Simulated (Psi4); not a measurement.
C$_{4}$H$_{5}$ (SMILES C1[C@-]2C[C@H]12), charge -1, singlet, at a GFN2-xTB geometry (a gas-phase anion, which may not be bound at this level). Base run: B3LYP/STO-3G in Psi4.

The Psi4 input:
```
memory 2 GB

molecule mol {
-1 1
C     0.018388    1.092612    0.317932
C     0.043221   -1.098873    0.292968
C     0.863642    0.014546   -0.417822
C    -0.646975   -0.002427   -0.430534
H    -0.115419    1.126840    1.415201
H    -0.006769    2.101571   -0.114359
H    -0.089492   -1.161107    1.389138
H     0.040819   -2.098035   -0.162198
H    -1.498802   -0.004419   -1.103040
}

set {
  basis sto-3g
  reference rks
}

energy('b3lyp')
print_variables()
```

Variants of this job, named by their change:

```json
[
 {"change": "base", "ΔE vs base (eV)": "0.00", "<S^2>": "0.000", "SCF cycles": "7"},
 {"change": "charge = 1; multiplicity = 1", "ΔE vs base (eV)": "6.43", "<S^2>": "0.000", "SCF cycles": "9"},
 {"change": "charge = 0; multiplicity = 4", "ΔE vs base (eV)": "5.61", "<S^2>": "3.753", "SCF cycles": "9"},
 {"change": "charge = -1; multiplicity = 3", "ΔE vs base (eV)": "6.50", "<S^2>": "2.005", "SCF cycles": "10"},
 {"change": "charge = -1; multiplicity = 5", "ΔE vs base (eV)": "?", "<S^2>": "?", "SCF cycles": "10"},
 {"change": "reference = unrestricted", "ΔE vs base (eV)": "0.00", "<S^2>": "0.000", "SCF cycles": "7"},
 {"change": "charge = 0; multiplicity = 2", "ΔE vs base (eV)": "-2.29", "<S^2>": "0.752", "SCF cycles": "10"},
 {"change": "charge = -2; multiplicity = 2", "ΔE vs base (eV)": "?", "<S^2>": "?", "SCF cycles": "10"}
]
```

### Question
What belongs in the gaps?

### Answer

- charge = -1; multiplicity = 5, ΔE vs base (eV): 16.70
- charge = -1; multiplicity = 5, <S^2>: 6.005
- charge = -2; multiplicity = 2, ΔE vs base (eV): 18.09
- charge = -2; multiplicity = 2, <S^2>: 0.755

Open shells are given as the SCF converged; they aren't shown to be the lowest states, and a large step between rows can be another state.

All states are at the same geometry, so the differences are vertical. Another spin state of an ion may lie lower. Anions depend strongly on diffuse functions, and one that lies above the neutral species isn't bound at this level. A row whose <S^2> is well above S(S+1) is a mixture of spin states.
